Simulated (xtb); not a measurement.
C2H7N, charge -1, doublet, at the geometry of the source list (a state made from the parent by changing its charge; the spin is typed, not shown lowest). Base run: xtb with GFN2-xTB.

Input for xtb:
```
$ xtb mol.xyz --gfn 2 --chrg -1 --uhf 1 --json

# file mol.xyz
10

C      1.04930000     0.47290000    -0.01710000
C     -0.08340000    -0.53590000    -0.15270000
N     -1.36590000     0.14560000    -0.05470000
H      2.01030000    -0.01720000    -0.14770000
H      0.93970000     1.24960000    -0.76830000
H      1.02580000     0.93820000     0.96610000
H      0.04450000    -1.33070000     0.60370000
H     -0.04180000    -1.00560000    -1.13970000
H     -2.12890000    -0.51750000    -0.13890000
H     -1.44980000     0.60060000     0.84920000
```

The base run was repeated with changes; each row names its change, and settings that it needs were set with it.

```tsv
change	ΔE vs base (mEh)	G_solv (kcal/mol)	SCF cycles
base	0.000	-	10
alpb = acetonitrile	-91.274	-57.87	10
etemp = 3000	-1.773	-	10
alpb = ether	-81.345	-51.49	10
acc = 1000	0.010	-	5
acc = 30	0.000	-	8
etemp = 1000	-0.004	-	10
```

ALPB and GBSA are two models with their own fitted parameters for each solvent, which aren't always the measured dielectric constant.
